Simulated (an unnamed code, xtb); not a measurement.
## C3HS−: 3 structures ranked

3 gas-phase structures of C3HS−, found in a search over its isomers (lower ones may exist). Each was relaxed with GFN2-xTB:

A. `[CH-]=C=C=S`, a singlet
B. `[C-]#CC=S`, a singlet
C. a singlet given by its coordinates

C (Å):

```xyz
5

C    -0.3049   -0.0239   -0.6755
C     0.0527    1.2779   -0.1087
C    -1.2209    0.7102    0.0371
S    -0.0301   -1.4237   -1.5176
H    -2.2294    0.7327    0.4022
```

Close contacts (Å): C1–C2 1.46, C1–C3 1.37, C1–S4 1.66, C2–C3 1.40, C3–H5 1.07.

Task: Which do you expect lowest at r2SCAN-D4/def2-SVPD, and how would the others follow?

Result: Calculated order at r2SCAN-D4/def2-SVPD: B (0.0), C (8.9), A (38.1) kJ/mol.

Energies above the lowest of each column, in kJ/mol; the last columns are at B3LYP-D3(BJ)/def2-SVPD geometries (a dash: not run or not comparable):

```
structure  GFN2-xTB  HF/STO-3G  r2SCAN-D4/def2-SVPD  B3LYP-D3(BJ)/def2-SVPD  CCSD(T)/def2-SVPD
        B       0.0       22.2                  0.0                     0.0                0.0
        C       6.2        0.0                  8.9                    16.7               18.4
        A      14.9       81.9                 38.1                    38.9                  –
```

CCSD(T)/def2-SVPD puts B lowest of those it was run on; HF/STO-3G picks C. Frequencies (B3LYP-D3(BJ)/def2-SVPD) were run for B, C alone. Large T1 diagnostics make some coupled-cluster values less sure.

Programs: unnamed code, xtb 6.7.1.

Wall-clock times with 5 atoms in the input: unnamed code (15 runs), 0.62 s to 2.7 min each. They ran on one thread of Intel Xeon at 2.5 GHz (Skylake/Cascade Lake). The times give a sense of scale. The hosts were shared with other jobs. The unnamed code was a development build.
